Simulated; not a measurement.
`Fc1ccccc1F` → `Fc1cccc(F)c1`  (isomerisation)

Program: an electronic-structure code. Geometries: PBE0-D4/def2-TZVP. ΔE: electronic, gas phase. CBS: MP2 limit from def2 TZ/QZ plus the TZ coupled-cluster correction, frozen cores. Functionals use def2-TZVPP.

| species | revPBE-D4 energy (Eh) |
| --- | --- |
| `Fc1ccccc1F` | -430.79970 |
| `Fc1cccc(F)c1` | -430.80536 |

(1) Work out ΔE.

Largest T1 diagnostic among the species: 0.012.

Results:

(1) ΔE = (-430.80536) − (-430.79970) = -0.00566 Eh = -3.6 kcal/mol. CCSD(T)/CBS gives -3.6 kcal/mol.

Leaving LDA and LC-ωPBE aside and taking each functional with its dispersion term where it has one, the values, not all of them listed here, spread over 0.5 kcal/mol, from r2SCAN0-D4 to revPBE-D4.

Wall-clock times of runs on species here: PBE0-D4/def2-TZVP vibrational analysis (2 runs), 99 s to 1.7 min each. They ran on one NVIDIA H100 GPU, with 2 threads of AMD EPYC 7R13. Shared hosts and GPUs; development build.
